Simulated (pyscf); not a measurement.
methane (CH₄) + germylene (GeH₂) [singlet] + Cl atom (Cl•) -> H₃C–GeH₂• + hydrogen chloride (HCl) (three-body step in which Cl takes an H from methane as the carbon binds to Ge; doublet surface; C–H broken, C–Ge, Cl–H formed). PySCF, gas phase, ωB97X-D3(BJ)/def2-SVP geometries. Energies in eV from the separated reactants.

| level | barrier | reaction energy |
|---|---|---|
| ωB97X-D3(BJ)/def2-TZVP | -0.04 | -2.29 |
| PBE/def2-TZVP | -0.78 | -2.32 |
| B3LYP-D3(BJ)/def2-TZVP | -0.33 | -2.04 |
| PBE0-D3(BJ)/def2-TZVP | -0.45 | -2.38 |
| M06-2X/def2-TZVP | ? | ? |
| ωB97M-D3(BJ)/def2-TZVP | ? | -2.15 |

**Question.** Complete the blanks.

**Answer.** 
- M06-2X/def2-TZVP, barrier: -0.12
- M06-2X/def2-TZVP, reaction energy: -2.34
- ωB97M-D3(BJ)/def2-TZVP, barrier: 0.05

On the reactant side the descent ends in a complex, 0.21 eV under the separated species and 0.18 eV under the saddle at ωB97X-D3(BJ)/def2-TZVP. At ωB97X-D3(BJ)/def2-TZVP, M06-2X the saddle lies under the separated reactants, which points to a path from their complex (located at ωB97X-D3(BJ) alone). At PBE, B3LYP-D3(BJ), PBE0-D3(BJ) this geometry lies under the reactants; these are single points on another level's saddle, and these levels' own saddles were not located. One saddle was located; it need not be the lowest between these sides. Left out: the spin-orbit lowering of Cl. Elements up to Kr have no core potential and no relativistic terms here.
